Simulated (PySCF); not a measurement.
Species: C5H7N (charge +1 and doublet state).
SMILES with atom numbers: `[CH3:1][N:2]1[CH:3]=[CH:4][CH:5][CH+:6]1` (hydrogens: H7, H8, H9 on C1; H10 on C3; H11 on C4; H12 on C5; H13 on C6)

Cartesian coordinates in Å at the GFN2-xTB level; atoms count from 1:
```xyz
13
C5H7N angstrom
C      1.860   -0.029    0.219
N      0.443    0.050    0.049
C     -0.381   -1.084   -0.011
C     -1.691   -0.681   -0.179
C     -1.680    0.707   -0.222
C     -0.307    1.120   -0.074
H      2.297    0.967    0.248
H      2.306   -0.594   -0.604
H      2.100   -0.556    1.147
H      0.033   -2.073    0.072
H     -2.546   -1.322   -0.260
H     -2.516    1.371   -0.340
H      0.077    2.124   -0.062
```

Computed with PySCF 2.14.0, UKS B3LYP, pcH-1 on C H N, non-relativistic, mean-field spin-orbit, GIAO. Geometry: GFN2-xTB; no solvent, vibrations or thermal averaging. A GFN2-xTB geometry isn't a minimum of the functional, and hyperfine couplings can be far from their values at a DFT geometry, by a factor of two or more for some ions and for spin on atoms past the first row. No stability test was run, so a lower SCF solution isn't excluded.

Question: Break the g tensor into its mass correction, gauge correction and orbital-Zeeman/spin–orbit terms.

Answer: 
```csv
Δg (ppm),1,2,3
relativistic mass correction,-139,-139,-139
gauge correction,37,0,29
orbital Zeeman/spin–orbit,-89,-3,671
total,-190,-142,562
```

So g = 2.00213, 2.00218, 2.00288 and g_iso = 2.00240; the tensor is close to axial: the two nearest values differ by 6 % of g3 − g1. Axes: g1 points within 1° of the C3–H10 bond and g3 points within 7° of the C5–C6 bond.

Question: What are the electron Larmor frequencies g μB B/h along the three axes at 350 mT?

Answer: 9.8078, 9.8080, 9.8115 GHz for g1, g2 and g3, a range of 3.7 MHz.

Question: How much does each term add to the isotropic shift?

Answer: The orbital-Zeeman/spin–orbit term 193, the mass correction -139 and the gauge correction 22 ppm, for a total of 76 ppm. The orbital-Zeeman/spin–orbit term is the largest in size. The mass correction is the same along every axis, so the anisotropy comes from the other two: their spans along these axes are 38 (gauge) and 761 ppm (orbital Zeeman/spin–orbit).

Question: At 9.609 GHz, how far is the centre of the isotropic spectrum from where a free electron (g = 2.002319) resonates?

Answer: B = hν/(g μB) with μB/h = 13.99624 MHz/mT gives 342.87 mT for the free electron and 342.86 mT at g_iso, 0.01 mT lower.

Question: In a frozen sample, at which fields do the three g values resonate at 9.5, 34, 94 and 263 GHz (hyperfine left aside), and which band first spreads them over more than twice a line width of 1.0 mT?

Answer: 
```csv
band,GHz,B(g3) mT,B(g2) mT,B(g1) mT,spread mT
X,9.5,338.89,339.01,339.02,0.13
Q,34.0,1212.86,1213.29,1213.32,0.46
W,94.0,3353.21,3354.39,3354.47,1.26
J,263.0,9381.86,9385.16,9385.39,3.52
```

The spread grows in proportion to the frequency. J band is the first where it exceeds 2.0 mT.

The largest Mulliken spin populations are on C3 (+0.55), C6 (+0.40), C5 (+0.31) and C4 (-0.14). Three atoms exceed +0.15. The angles at C3 add up to 360.0°, so it is planar.

The HOMO–LUMO gaps are 6.83 eV among the α and 2.81 eV among the β orbitals.

The SMILES draws the unpaired electron on C5; the largest computed Mulliken spin population is on C3 (0.55 against 0.31).

Run time: the PySCF run behind this (13 atoms in its input) took 34 s of wall time on one thread of Arm Neoverse V1, with a peak memory of 0.85 GiB. The host was shared with other jobs, which can slow a run.
